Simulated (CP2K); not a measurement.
# UB3LYP/6-31G(d) (spherical functions) run of PH2 (SMILES [PH2])

Aim: the vertical doublet–quartet gap of PH2 at UB3LYP/6-31G* (spherical functions), from 2 runs. 

The calculation is run with CP2K 2026.2.

8 further runs of the same task are left out: 6 that didn't finish, 2 set aside as unsound or not needed.

## 1. The molecule

PH2: 3 atoms, total charge 0, spin state doublet. As SMILES, `[PH2]`. Geometry: relaxed at PBE0-D4/def2-TZVP.

Bond lengths: P1–H2 1.424 Å, P1–H3 1.424 Å. Angles: H2–P1–H3 91.5°.

## 2. The energy at UB3LYP/6-31G(d) (spherical functions)

File calc.inp:

```
&GLOBAL
   PROJECT calc
   RUN_TYPE ENERGY
   PRINT_LEVEL MEDIUM
&END GLOBAL

&FORCE_EVAL
   METHOD QS
   &DFT
      BASIS_SET_FILE_NAME ./6_31gs.basis
      POTENTIAL_FILE_NAME POTENTIAL
      CHARGE 0
      MULTIPLICITY 2
      UNRESTRICTED_KOHN_SHAM T
      &QS
         METHOD GAPW
         EPS_DEFAULT 1.0E-10
      &END QS
      &MGRID
         CUTOFF 280
         REL_CUTOFF 50
         NGRIDS 4
      &END MGRID
      &POISSON
         PERIODIC NONE
         POISSON_SOLVER MULTIPOLE
      &END POISSON
      &SCF
         SCF_GUESS ATOMIC
         EPS_SCF 1.0E-07
         MAX_SCF 100
         ADDED_MOS 10
         &DIAGONALIZATION
            ALGORITHM STANDARD
         &END DIAGONALIZATION
         &MIXING
            METHOD DIRECT_P_MIXING
            ALPHA 0.4
         &END MIXING
      &END SCF
      &XC
         &XC_FUNCTIONAL
            &HYB_GGA_XC_B3LYP
            &END HYB_GGA_XC_B3LYP
         &END XC_FUNCTIONAL
         &HF
            FRACTION 0.2
            &SCREENING
               EPS_SCHWARZ 1.0E-10
               SCREEN_ON_INITIAL_P F
            &END SCREENING
            &INTERACTION_POTENTIAL
               POTENTIAL_TYPE COULOMB
            &END INTERACTION_POTENTIAL
            &MEMORY
               MAX_MEMORY 1050
            &END MEMORY
         &END HF
      &END XC
      &PRINT
         &MOMENTS
            PERIODIC F
            REFERENCE COM
            MAX_MOMENT 1
         &END MOMENTS
         &MO ON
            ENERGIES T
            OCCUPATION_NUMBERS T
            NDIGITS 6
            &EACH
               QS_SCF 0
            &END EACH
            ADD_LAST NUMERIC
         &END MO
         &LOWDIN ON
         &END LOWDIN
         &HIRSHFELD OFF
         &END HIRSHFELD
      &END PRINT
   &END DFT
   &SUBSYS
      &CELL
         ABC [angstrom] 8.2 8.8 7.7
         PERIODIC NONE
      &END CELL
      &COORD
         P      0.525730    -0.309370     0.258210
         H      0.114640     1.051490     0.176750
         H     -0.640370    -0.742120    -0.434970
      &END COORD
      &TOPOLOGY
         &CENTER_COORDINATES
         &END CENTER_COORDINATES
      &END TOPOLOGY
      &KIND P
         BASIS_SET 6-31Gs
         POTENTIAL ALL
         LEBEDEV_GRID 194
         RADIAL_GRID 100
      &END KIND
      &KIND H
         BASIS_SET 6-31Gs
         POTENTIAL ALL
         LEBEDEV_GRID 194
         RADIAL_GRID 100
      &END KIND
   &END SUBSYS
&END FORCE_EVAL
```

Started as:

```sh
$ OMP_NUM_THREADS=1 cp2k.psmp calc.inp > calc.out
```

Log, cut to the lines that bear on the results:

```text
CP2K| version string:                                       CP2K version 2026.2
[...]
 GLOBAL| Method name                                                        CP2K
[...]
 GLOBAL| Run type                                                         ENERGY
[...]
 DFT| Spin unrestricted (spin-polarized) Kohn-Sham calculation               UKS
 DFT| Multiplicity                                                             2
[...]
 DFT| Charge                                                                   0
[...]
 FUNCTIONAL| HYB_GGA_XC_B3LYP:
[...]
 QS| Method:                                                                GAPW
[...]
 QS| Density cutoff [a.u.]:                                                140.0
[...]
 QS| Relative density cutoff [a.u.]:                                        25.0
[...]
                             - Atoms:                                          3
[...]
                             - Spherical basis functions:                     22
[...]
 Number of electrons:                                                          9
[...]
     1 P_Mix/Diag. 0.40E+00    1.9     0.17254182      -342.4823795416 -3.42E+02
[...]
    14 DIIS/Diag.  0.37E-07    1.5     0.00000003      -342.5017421093 -1.71E-13
  *** SCF run converged in    14 steps ***
[...]
  Overlap energy of the core charge distribution:               0.00000015550272
  Self energy of the core charge distribution:               -150.42868779941924
  Core Hamiltonian energy:                                   -192.75868223454194
  Hartree energy:                                              41.35635701947312
  Exchange-correlation energy:                                 -5.80687738293221
  Hartree-Fock Exchange energy:                                -4.66120965677557
[...]
  Ideal and single determinant S**2 :                    0.750000       0.753619
[...]
                     Mulliken Population Analysis
 #  Atom  Element  Kind  Atomic population (alpha,beta) Net charge  Spin moment
       1     P        1         8.040719     6.970716    -0.011435     1.070003
       2     H        2         0.480004     0.514998     0.004998    -0.034994
       3     H        2         0.479277     0.514286     0.006437    -0.035009
 # Total charge and spin        9.000000     8.000000     0.000000     1.000000
[...]
  Dipole moment [Debye]
    X= -0.7227288E+00 Y=  0.4179310E+00 Z= -0.3578176E+00  Total=      0.9083153
 ENERGY| Total FORCE_EVAL ( QS ) energy [hartree]           -342.501742109263432
[...]
```

Run time: 22 s. Hardware: 1 thread of Arm Neoverse V1, shared host; peak memory 0.46 GiB.

## 3. The quartet, same level

File run.inp:

```
&FORCE_EVAL
 METHOD QUICKSTEP
 &DFT
  BASIS_SET_FILE_NAME ./6_31gs.basis
  POTENTIAL_FILE_NAME POTENTIAL
  MULTIPLICITY 4
  UKS T
  # Quickstep
  &QS
   METHOD GAPW
   EPS_DEFAULT 1.0E-10
  &END QS
  # real-space grids
  &MGRID
   CUTOFF 280
   REL_CUTOFF 50
   NGRIDS 4
  &END MGRID
  # cluster boundary conditions
  &POISSON
   PERIODIC NONE
   POISSON_SOLVER MULTIPOLE
  &END POISSON
  &SCF
   SCF_GUESS ATOMIC
   EPS_SCF 1.0E-07
   MAX_SCF 80
   ADDED_MOS 10
   &DIAGONALIZATION
    ALGORITHM STANDARD
   &END DIAGONALIZATION
   &MIXING
    METHOD DIRECT_P_MIXING
    ALPHA 0.4
   &END MIXING
  &END SCF
  # functional
  &XC
   &XC_FUNCTIONAL
    &HYB_GGA_XC_B3LYP
    &END HYB_GGA_XC_B3LYP
   &END XC_FUNCTIONAL
   &HF
    FRACTION 0.2
    &SCREENING
     EPS_SCHWARZ 1.0E-10
    &END SCREENING
    &MEMORY
     MAX_MEMORY 1050
    &END MEMORY
   &END HF
  &END XC
  &PRINT
   &MOMENTS
    PERIODIC F
    REFERENCE COM
    MAX_MOMENT 1
   &END MOMENTS
   &MO ON
    ENERGIES T
    OCCUPATION_NUMBERS T
    NDIGITS 6
    &EACH
     QS_SCF 0
    &END EACH
    ADD_LAST NUMERIC
   &END MO
   &LOWDIN ON
   &END LOWDIN
   &HIRSHFELD OFF
   &END HIRSHFELD
  &END PRINT
 &END DFT
 &SUBSYS
  &CELL
   ABC 8.2 8.8 7.7
   PERIODIC NONE
  &END CELL
  &COORD
   P      0.525730    -0.309370     0.258210
   H      0.114640     1.051490     0.176750
   H     -0.640370    -0.742120    -0.434970
  &END COORD
  &TOPOLOGY
   &CENTER_COORDINATES
   &END CENTER_COORDINATES
  &END TOPOLOGY
  &KIND P
   BASIS_SET 6-31Gs
   POTENTIAL ALL
   LEBEDEV_GRID 194
   RADIAL_GRID 100
  &END KIND
  &KIND H
   BASIS_SET 6-31Gs
   POTENTIAL ALL
   LEBEDEV_GRID 194
   RADIAL_GRID 100
  &END KIND
 &END SUBSYS
&END FORCE_EVAL

&GLOBAL
 PROJECT_NAME run
 RUN_TYPE ENERGY
 PRINT_LEVEL MEDIUM
&END GLOBAL
```

Started as:

```sh
$ OMP_NUM_THREADS=1 cp2k.psmp -i run.inp > run.out 2>&1
```

Log, cut to the lines that bear on the results:

```text
CP2K| version string:                                       CP2K version 2026.2
[...]
 GLOBAL| Method name                                                        CP2K
[...]
 GLOBAL| Run type                                                         ENERGY
[...]
 DFT| Spin unrestricted (spin-polarized) Kohn-Sham calculation               UKS
 DFT| Multiplicity                                                             4
[...]
 DFT| Charge                                                                   0
[...]
 FUNCTIONAL| HYB_GGA_XC_B3LYP:
[...]
 QS| Method:                                                                GAPW
[...]
 QS| Density cutoff [a.u.]:                                                140.0
[...]
 QS| Relative density cutoff [a.u.]:                                        25.0
[...]
                             - Atoms:                                          3
[...]
                             - Spherical basis functions:                     22
[...]
 Number of electrons:                                                         10
[...]
     1 P_Mix/Diag. 0.40E+00    1.9     0.71139820      -342.7028185884 -3.43E+02
[...]
    17 DIIS/Diag.  0.21E-07    1.4     0.00000008      -342.2667742742  5.68E-14
  *** SCF run converged in    17 steps ***
[...]
  Overlap energy of the core charge distribution:               0.00000015550272
  Self energy of the core charge distribution:               -150.42868779941924
  Core Hamiltonian energy:                                   -192.56716977417108
  Hartree energy:                                              41.48643655064230
  Exchange-correlation energy:                                 -5.80873684126147
  Hartree-Fock Exchange energy:                                -4.66698130241175
[...]
  Ideal and single determinant S**2 :                    3.750000       3.751782
[...]
                     Mulliken Population Analysis
 #  Atom  Element  Kind  Atomic population (alpha,beta) Net charge  Spin moment
       1     P        1         8.698090     6.254480     0.047429     2.443610
       2     H        2         0.650475     0.372722    -0.023197     0.277754
       3     H        2         0.651434     0.372798    -0.024232     0.278636
 # Total charge and spin       10.000000     7.000000     0.000000     3.000000
[...]
 ENERGY| Total FORCE_EVAL ( QS ) energy [hartree]           -342.266774274187867
[...]
```

It took 26 s on 1 thread of Arm Neoverse V1, shared host; peak memory 0.46 GiB.

## 4. Summary of results

Level: UB3LYP/6-31G* (spherical functions).

```
                                        quantity          value
                           doublet: total energy  -342.50174 Eh
                          doublet: dipole moment         0.91 D
     doublet: HOMO energy (highest over α and β)       -6.74 eV
      doublet: LUMO energy (lowest over α and β)       -3.32 eV
                                   doublet: ⟨S²⟩          0.754
                           quartet: total energy  -342.26677 Eh
                          quartet: dipole moment         0.26 D
     quartet: HOMO energy (highest over α and β)       -1.90 eV
                                   quartet: ⟨S²⟩          3.752
vertical energy of the quartet above the doublet       6.394 eV
```

At this shape the quartet lies 6.39 eV (147 kcal/mol) above the doublet.
